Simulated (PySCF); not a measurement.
Free Lewis bases (methanol, ammonia and dimethyl ether), not bound to any acid. All species are isolated molecules in the gas phase. One relaxed conformer stands for each flexible species; it need not be the lowest. Strings in code marks are SMILES.

Quantity: vertical ionisation energy (energy after one electron is removed minus that of the parent at the parent's geometry), in eV.

Level 1: PBE-D3(BJ)/def2-TZVP // PBE0-D4/def2-SVP (PySCF)
Level 2: PBE/6-31G* // PBE0-D4/def2-SVP (PySCF)
Level 3: minus the HOMO energy of B3LYP-D3(BJ)/def2-TZVP // PBE0-D4/def2-SVP (PySCF)
Level 4: minus the HOMO energy of HF/STO-3G // PBE0-D4/def2-SVP (PySCF)

| species | level 2 | level 3 | level 4 |
|---|---|---|---|
| `CO` | 10.39 | 7.65 | 9.67 |
| `N` | 10.72 | 7.44 | 9.70 |
| `COC` | 9.54 | 7.21 | 9.07 |

Task: What does level 1 give for each, and how far do the other levels lie from it on average?

Result: 
- `CO`: 10.62
- `N`: 10.98
- `COC`: 9.71
Mean absolute difference from level 1, which has limits of its own, over these rows (drawn at random from the members that have all these levels): level 2 0.221 eV, level 3 3.00 eV, level 4 0.96 eV.
